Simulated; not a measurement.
```yaml
crystal:
  periodic: [false, false, false]
  atoms:
    - {symbol: C, position_ang: [-0.393845, -0.011362, 1.652984]}
    - {symbol: C, position_ang: [-0.145580, -0.387910, 1.020746]}
    - {symbol: S, position_ang: [0.366385, -0.932517, 0.074263]}
    - {symbol: C, position_ang: [0.041653, -0.226209, -0.864390]}
    - {symbol: N, position_ang: [0.279240, 0.554482, -0.816290]}
    - {symbol: H, position_ang: [-0.706341, 0.295752, 2.242304]}
    - {symbol: H, position_ang: [0.210703, -0.560765, -1.488753]}
    - {symbol: H, position_ang: [-0.805693, -0.275589, -0.722528]}
    - {symbol: H, position_ang: [0.090157, 0.947319, -0.249049]}
    - {symbol: H, position_ang: [0.895473, 0.725527, -0.692972]}
basis:
  gaussian: {orbitals: def2-mTZVPP}
hamiltonian: {xc: {name: PBE0}}
accuracy: high
scf: {lower_state_search: light}
```

```sh
$ dft run in.yaml --threads 4 --pin off --events-out ev --progress --plain --max-ram 10444MiB
```

Output, abridged:

```
Functional definition: PBE0
2600 factors; integrals over basis functions are off by at most 3.9e-9 eV
mean field evaluation 1: about -15364.6891 eV, gradient 1.6e2 eV
mean field evaluation 2: about -15316.9129 eV, gradient 2.2e2 eV
mean field evaluation 4: about -15406.9592 eV, gradient 1.3e1 eV
mean field evaluation 8: about -15407.9616 eV, gradient 1.9e0 eV
mean field evaluation 16: about -15407.9687 eV, gradient 7.1e-5 eV
mean field -15407.96872313 eV, -566.2324066787 hartree, gradient 9.2e-8 eV, S^2 0.000000; 0 other end points of the search recorded, 0 dependent functions left out
reference -15407.96872536 eV, -566.2324067606 hartree; 23, 23 occupied and 110, 110 virtual orbitals, 2600 factors
Total energy: -15407.96872536 eV, -566.2324067606 hartree
```

Q: What is wrong with this run?

A: The geometry is squeezed to about two thirds of its size. The calculation finished and met its thresholds. The result belongs to that input, not to the molecule as meant.
